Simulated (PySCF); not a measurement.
Isomers of C4H5FO, mass 88.032 u with the commonest isotopes. The calculation used PBE0-D3(BJ)/def2-SVP geometry optimisation, gas phase (PySCF 2.14.0). One conformer each, none proved a minimum here; rigid rotors.

Question: Order these by rotational constant B, largest first.
A. `[O:1]=[C:2]1[CH2:3][CH:4]([F:5])[CH2:6]1` with O1–C2–C3–C4 -163°, C2–C3–C4–F5 -131°, C3–C4–C6–C2 13°, O1–C2–C6–C4 163°
B. `[O:1]=[C:2]([F:3])[CH:4]1[CH2:5][CH2:6]1` with O1–C2–C4–C5 34°
C. `[CH2:1]=[C:2]([F:3])[C:4]([CH3:5])=[O:6]` with C1–C2–C4–C5 180°

Answer: C (3516 MHz), B (2691 MHz), A (2445 MHz).

Question: Order these by rotational constant A, largest first.
A. `[O:1]=[C:2]1[CH2:3][CH:4]([F:5])[CH2:6]1` with O1–C2–C3–C4 -163°, C2–C3–C4–F5 -131°, C3–C4–C6–C2 13°, O1–C2–C6–C4 163°
B. `[O:1]=[C:2]([F:3])[CH:4]1[CH2:5][CH2:6]1` with O1–C2–C4–C5 34°
C. `[CH2:1]=[C:2]([F:3])[C:4]([CH3:5])=[O:6]` with C1–C2–C4–C5 180°

Answer: A (10176 MHz), B (7600 MHz), C (5240 MHz).

Question: Order these by out-of-plane moment Σ m c² = (Ia + Ib − Ic)/2, smallest first.
A. `[CH2:1]=[C:2]([F:3])[C:4]([CH3:5])=[O:6]` with C1–C2–C4–C5 180°
B. `[O:1]=[C:2]([F:3])[CH:4]1[CH2:5][CH2:6]1` with O1–C2–C4–C5 34°
C. `[O:1]=[C:2]1[CH2:3][CH:4]([F:5])[CH2:6]1` with O1–C2–C3–C4 -163°, C2–C3–C4–F5 -131°, C3–C4–C6–C2 13°, O1–C2–C6–C4 163°

Answer: A (1.57 u·Å²), C (8.84 u·Å²), B (19.56 u·Å²).

```tsv
SMILES	point group	Ia (u·Å²)	Ib (u·Å²)	Ic (u·Å²)	κ	μa (D)	μb (D)	μc (D)
C=C(F)C(C)=O	–	96.45	143.73	237.05	-0.11	0.83	1.12	0.02
O=C(F)C1CC1	Cs	66.49	187.83	215.20	-0.87	2.62	1.72	0.02
O=C1CC(F)C1	Cs	49.66	206.66	238.64	-0.92	1.29	0.00	0.66
```

Run times: 3 timed runs behind this (PBE0-D3(BJ)/def2-SVP geometry optimisation; inputs of 11 atoms) needed 23 to 63 s of wall time each, on one thread of Intel Xeon 6975P-C (where recorded). Some hosts were shared, so the times are rough.
